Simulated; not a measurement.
**One shape, several levels: doublet [C4H10]+**

Aim: a comparison of 6 runs (UHF/cc-pVDZ, U-revPBE/cc-pVDZ, UB2PLYP/cc-pVDZ, UBHLYP/cc-pVDZ, UCAM-B3LYP/cc-pVDZ, UPBE/cc-pVDZ) of doublet [C4H10]+. 

The calculation is run with an electronic-structure code.

19 further runs of the same task are left out: 19 set aside as unsound or not needed. Runs told in other sessions of the task aren't counted.

### 1 The molecule

[C4H10]+ has 14 atoms, charge +1, and is taken as a doublet. As SMILES of the parent species, `CC(C)C`. The coordinates come from a PBE0-D4/def2-TZVP relaxation. That shape belongs to the parent species and isn't relaxed for this state.

Bond lengths: C1–C2 1.522 Å, C2–C3 1.522 Å, C2–C4 1.522 Å, C1–H5 1.093 Å, C1–H6 1.093 Å, C1–H7 1.095 Å, C2–H8 1.098 Å, C3–H9 1.095 Å, C3–H10 1.093 Å, C3–H11 1.093 Å, C4–H12 1.093 Å, C4–H13 1.095 Å, C4–H14 1.093 Å. Some angles: C1–C2–C3 111.0°, C1–C2–C4 111.0°, C3–C2–C4 111.0°, C1–C2–H8 107.9°, C3–C2–H8 107.9°, C4–C2–H8 107.9°, C2–C1–H5 111.4°, C2–C1–H6 111.4°, C2–C1–H7 110.6°, C2–C3–H9 110.6°.

### 2 The energy at UHF/cc-pVDZ (run 1)

File input.yaml:

```yaml
crystal:
  periodic: [false, false, false]
  atoms:
    - {symbol: C, position_ang: [-0.528370, 1.080000, -0.808920]}
    - {symbol: C, position_ang: [-0.330970, -0.011520, 0.232700]}
    - {symbol: C, position_ang: [0.860230, 0.298630, 1.127250]}
    - {symbol: C, position_ang: [-0.175300, -1.373170, -0.428410]}
    - {symbol: H, position_ang: [-1.399880, 0.879150, -1.437500]}
    - {symbol: H, position_ang: [-0.669220, 2.057790, -0.340860]}
    - {symbol: H, position_ang: [0.345540, 1.148760, -1.465090]}
    - {symbol: H, position_ang: [-1.228540, -0.042820, 0.863800]}
    - {symbol: H, position_ang: [1.782960, 0.340450, 0.539160]}
    - {symbol: H, position_ang: [0.991830, -0.466790, 1.896530]}
    - {symbol: H, position_ang: [0.742690, 1.262900, 1.628620]}
    - {symbol: H, position_ang: [-0.061790, -2.167040, 0.314470]}
    - {symbol: H, position_ang: [0.711290, -1.390300, -1.070820]}
    - {symbol: H, position_ang: [-1.040470, -1.616040, -1.050900]}
basis:
  gaussian:
    orbitals: cc-pVDZ
total_charge: 1
magnetization:
  spin_polarized: true
  initial_magnetization: 1
hamiltonian:
  xc: hf
accuracy: high
output: {orbitals: {seedname: orbitals}}
```

On the command line:

```bash
$ dft run input.yaml --threads 1 --pin off --max-ram 3480MiB --events-out events.jsonl --progress --plain --runs-dir runs
```

The program printed:

```text
Warning: RAYON_NUM_THREADS=1 ignored (pool sized by the plan → 1); use --threads N
Functional definition: HF
  name "HF"
  exchange = exact_x
  correlation = 0
2675 factors; integrals over basis functions are off by at most 3.5e-9 eV
mean field evaluation 1: about -4264.8096 eV, gradient 2.8e1 eV
mean field evaluation 2: about -4264.9867 eV, gradient 2.8e1 eV
mean field evaluation 4: about -4269.3390 eV, gradient 2.8e0 eV
mean field evaluation 8: about -4269.4847 eV, gradient 3.1e-1 eV
mean field evaluation 16: about -4269.4880 eV, gradient 2.2e-8 eV
mean field evaluation 32: about -4269.6673 eV, gradient 2.0e-8 eV
mean field evaluation 64: about -4269.6427 eV, gradient 2.3e-1 eV
mean field evaluation 96: about -4269.6441 eV, gradient 1.8e-1 eV
mean field evaluation 128: about -4269.6375 eV, gradient 6.0e-2 eV
mean field evaluation 160: about -4269.6402 eV, gradient 1.6e-1 eV
mean field evaluation 192: about -4269.6383 eV, gradient 2.1e-1 eV
mean field evaluation 224: about -4269.6510 eV, gradient 9.4e-2 eV
mean field evaluation 256: about -4268.9929 eV, gradient 8.2e0 eV
mean field evaluation 288: about -4269.6322 eV, gradient 1.3e-1 eV
mean field evaluation 320: about -4269.6568 eV, gradient 8.9e-2 eV
mean field evaluation 352: about -4269.5249 eV, gradient 4.1e-1 eV
mean field evaluation 384: about -4267.0971 eV, gradient 8.7e0 eV
mean field evaluation 416: about -4269.4880 eV, gradient 2.6e-5 eV
mean field -4269.66743060 eV, -156.9073839902 hartree, gradient 2.3e-8 eV, S^2 0.760577; 4 other end points of the search recorded, 0 dependent functions left out
reference -4269.66743060 eV, -156.9073839902 hartree; 17, 16 occupied and 89, 90 virtual orbitals, 2675 factors
Total energy: -4269.66743060 eV, -156.9073839902 hartree
```

It took 37 s on 1 thread of Arm Neoverse V2, shared host; peak memory 0.43 GiB.

### 3 The energy at U-revPBE/cc-pVDZ (run 2)

File molecule.yaml:

```yaml
crystal:
  periodic: [false, false, false]
  atoms:
    - {symbol: C, position_ang: [-0.528370, 1.080000, -0.808920]}
    - {symbol: C, position_ang: [-0.330970, -0.011520, 0.232700]}
    - {symbol: C, position_ang: [0.860230, 0.298630, 1.127250]}
    - {symbol: C, position_ang: [-0.175300, -1.373170, -0.428410]}
    - {symbol: H, position_ang: [-1.399880, 0.879150, -1.437500]}
    - {symbol: H, position_ang: [-0.669220, 2.057790, -0.340860]}
    - {symbol: H, position_ang: [0.345540, 1.148760, -1.465090]}
    - {symbol: H, position_ang: [-1.228540, -0.042820, 0.863800]}
    - {symbol: H, position_ang: [1.782960, 0.340450, 0.539160]}
    - {symbol: H, position_ang: [0.991830, -0.466790, 1.896530]}
    - {symbol: H, position_ang: [0.742690, 1.262900, 1.628620]}
    - {symbol: H, position_ang: [-0.061790, -2.167040, 0.314470]}
    - {symbol: H, position_ang: [0.711290, -1.390300, -1.070820]}
    - {symbol: H, position_ang: [-1.040470, -1.616040, -1.050900]}
basis:
  gaussian:
    orbitals: cc-pVDZ
total_charge: 1
magnetization:
  spin_polarized: true
  initial_magnetization: 1
hamiltonian:
  xc: {name: revPBE}
accuracy: high
output: {orbitals: {seedname: orbitals}}
```

On the command line:

```bash
$ dft run molecule.yaml --threads 1 --pin off --max-ram 3480MiB --events-out events.jsonl --progress --plain --runs-dir runs
```

The program printed, shortened:

```text
Warning: RAYON_NUM_THREADS=1 ignored (pool sized by the plan → 1); use --threads N
Functional definition: revPBE
  name "revPBE"
[...]
2675 factors; integrals over basis functions are off by at most 3.5e-9 eV
[...]
mean field -4299.62237973 eV, -158.0082080665 hartree, gradient 2.0e-8 eV, S^2 0.751197; 8 other end points of the search recorded, 0 dependent functions left out
reference -4299.62238390 eV, -158.0082082196 hartree; 17, 16 occupied and 89, 90 virtual orbitals, 2675 factors
Total energy: -4299.62238390 eV, -158.0082082196 hartree
```

It took 60 s on 1 thread of Arm Neoverse V2, shared host; peak memory 0.44 GiB.

Runs 3 to 4 aren't shown in full; the table further down has their settings and results.

### 4 The energy at UCAM-B3LYP/cc-pVDZ (run 5)

File input.yaml:

```yaml
crystal:
  periodic: [false, false, false]
  atoms:
    - symbol: C
      position_ang: [-0.528370, 1.080000, -0.808920]
    - symbol: C
      position_ang: [-0.330970, -0.011520, 0.232700]
    - symbol: C
      position_ang: [0.860230, 0.298630, 1.127250]
    - symbol: C
      position_ang: [-0.175300, -1.373170, -0.428410]
    - symbol: H
      position_ang: [-1.399880, 0.879150, -1.437500]
    - symbol: H
      position_ang: [-0.669220, 2.057790, -0.340860]
    - symbol: H
      position_ang: [0.345540, 1.148760, -1.465090]
    - symbol: H
      position_ang: [-1.228540, -0.042820, 0.863800]
    - symbol: H
      position_ang: [1.782960, 0.340450, 0.539160]
    - symbol: H
      position_ang: [0.991830, -0.466790, 1.896530]
    - symbol: H
      position_ang: [0.742690, 1.262900, 1.628620]
    - symbol: H
      position_ang: [-0.061790, -2.167040, 0.314470]
    - symbol: H
      position_ang: [0.711290, -1.390300, -1.070820]
    - symbol: H
      position_ang: [-1.040470, -1.616040, -1.050900]
basis:
  gaussian:
    orbitals: cc-pVDZ
total_charge: 1
magnetization:
  spin_polarized: true
  initial_magnetization: 1
hamiltonian:
  xc: {name: CAM-B3LYP}
accuracy: high
output: {orbitals: {seedname: orbitals}}
```

On the command line:

```bash
$ dft run input.yaml --threads 1 --pin off --max-ram 3480MiB --events-out events.jsonl --progress --plain --runs-dir runs
```

The program printed, shortened:

```text
Warning: RAYON_NUM_THREADS=1 ignored (pool sized by the plan → 1); use --threads N
Functional definition: CAM-B3LYP
  name "CAM-B3LYP"
[...]
2675 factors; integrals over basis functions are off by at most 3.5e-9 eV
501 factors; integrals over basis functions are off by at most 2.8e-9 eV
[...]
mean field -4297.58203204 eV, -157.9332266716 hartree, gradient 2.4e-8 eV, S^2 0.753721; 6 other end points of the search recorded, 0 dependent functions left out
reference -4297.58205106 eV, -157.9332273708 hartree; 17, 16 occupied and 89, 90 virtual orbitals, 2675 factors
Total energy: -4297.58205106 eV, -157.9332273708 hartree
```

Wall time 2.1 min (1 thread of Arm Neoverse V2, shared host); peak memory 0.64 GiB.

### 5 A single-point energy at UPBE/cc-pVDZ (run 6)

File input.yaml:

```yaml
basis:
  gaussian: {orbitals: cc-pVDZ}
crystal:
  periodic: [false, false, false]
  atoms:
    - {symbol: C, position_ang: [-0.528370, 1.080000, -0.808920]}
    - {symbol: C, position_ang: [-0.330970, -0.011520, 0.232700]}
    - {symbol: C, position_ang: [0.860230, 0.298630, 1.127250]}
    - {symbol: C, position_ang: [-0.175300, -1.373170, -0.428410]}
    - {symbol: H, position_ang: [-1.399880, 0.879150, -1.437500]}
    - {symbol: H, position_ang: [-0.669220, 2.057790, -0.340860]}
    - {symbol: H, position_ang: [0.345540, 1.148760, -1.465090]}
    - {symbol: H, position_ang: [-1.228540, -0.042820, 0.863800]}
    - {symbol: H, position_ang: [1.782960, 0.340450, 0.539160]}
    - {symbol: H, position_ang: [0.991830, -0.466790, 1.896530]}
    - {symbol: H, position_ang: [0.742690, 1.262900, 1.628620]}
    - {symbol: H, position_ang: [-0.061790, -2.167040, 0.314470]}
    - {symbol: H, position_ang: [0.711290, -1.390300, -1.070820]}
    - {symbol: H, position_ang: [-1.040470, -1.616040, -1.050900]}
total_charge: 1
magnetization: {spin_polarized: true, initial_magnetization: 1}
hamiltonian: {xc: {name: PBE}}
accuracy: high
output: {orbitals: {seedname: orbitals}}
```

On the command line:

```bash
$ dft run input.yaml --threads 1 --pin off --max-ram 3480MiB --events-out events.jsonl --progress --plain --runs-dir runs
```

The program printed, shortened:

```text
Warning: RAYON_NUM_THREADS=1 ignored (pool sized by the plan → 1); use --threads N
Functional definition: PBE
  name "PBE"
[...]
2675 factors; integrals over basis functions are off by at most 3.5e-9 eV
[...]
mean field -4294.53216558 eV, -157.8211461465 hartree, gradient 2.9e-8 eV, S^2 0.751184; 17 other end points of the search recorded, 0 dependent functions left out
reference -4294.53216892 eV, -157.8211462694 hartree; 17, 16 occupied and 89, 90 virtual orbitals, 2675 factors
Total energy: -4294.53216892 eV, -157.8211462694 hartree
```

Run time: 80 s. Hardware: 1 thread of Arm Neoverse V2, shared host; peak memory 0.44 GiB.

### 6 All runs side by side

```
run               level  frozen core orbitals  energy (Eh)  HOMO energy (eV)  LUMO energy (eV)   ⟨S²⟩  wall time
  1         UHF/cc-pVDZ                     –  -156.907384            -18.82             -9.23  0.761       37 s
  2    U-revPBE/cc-pVDZ                     –  -158.008208            -13.90            -13.82  0.751       60 s
  3     UB2PLYP/cc-pVDZ                     4  -157.840053            -16.70            -12.23  0.757       87 s
  4      UBHLYP/cc-pVDZ                     –  -157.928957            -16.75            -12.58  0.756       93 s
  5  UCAM-B3LYP/cc-pVDZ                     –  -157.933227            -16.78            -12.27  0.754    2.1 min
  6        UPBE/cc-pVDZ                     –  -157.821146            -13.91            -13.84  0.751       80 s
```

### 7 Results

| quantity | value |
| --- | --- |
| run 6: total energy | -157.82115 Eh |
| run 6: HOMO energy (highest over α and β) | -13.91 eV |
| run 6: LUMO energy (lowest over α and β) | -13.84 eV |
| run 6: ⟨S²⟩ | 0.751 |

**Reading.** Totals of different functionals can't be ranked against each other. All runs together took 8.1 min, the longest 2.1 min.
